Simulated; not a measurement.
Reaction: PH3 (phosphane, SMILES P) → PH3 (parent SMILES P, triplet)
Each species at its own B3LYP-D3(BJ)/def2-TZVP minimum.

Total energies in hartree. Open shells are spin-unrestricted; no spin-orbit coupling. Correlated methods leave the cores frozen. No relativity. The UHF reference of H3P (parent SMILES P, triplet) is spin-contaminated (<S^2> up to 0.04 over the pure value in the sets run). The spin of H3P (parent SMILES P, triplet) was assumed, and the state is the lowest solution found for it.

```tsv
species	HF/cc-pV(T+d)Z	CCSD(T)/cc-pV(T+d)Z	HF/cc-pV(Q+d)Z	CCSD(T)/cc-pV(Q+d)Z	CCSDT(Q)/cc-pV(Q+d)Z
1: PH3 (phosphane, SMILES P)	-342.48995	-342.69519	-342.49365	-342.70959	-342.71074
2: PH3 (parent SMILES P, triplet)	-342.38314	-342.56710	-342.38695	-342.58062	-342.58197
```

Question: Work out the adiabatic triplet-singlet gap (0 K, harmonic B3LYP-D3(BJ) zero-point energies) in kcal/mol: take Hartree-Fock from cc-pV(Q+d)Z, extrapolate the CCSD(T) correlation energy as X^-3 (X = 3, 4), and add CCSDT(Q) - CCSD(T) in cc-pV(Q+d)Z. The further terms named in the bracket sum to -0.00486 hartree. 1 hartree = 627.51 kcal/mol.

Answer: 
Species 1: correlation (64·(-0.21594) - 27·(-0.20524))/37 = -0.22375; step -0.00115; E1 = -342.49365 + (-0.22375) + (-0.00115) = -342.71855
Species 2: correlation (64·(-0.19367) - 27·(-0.18396))/37 = -0.20076; step -0.00135; E2 = -342.38695 + (-0.20076) + (-0.00135) = -342.58906
-1·E1 +1·E2 -0.00486 = 0.12463 hartree = 78.2 kcal/mol.
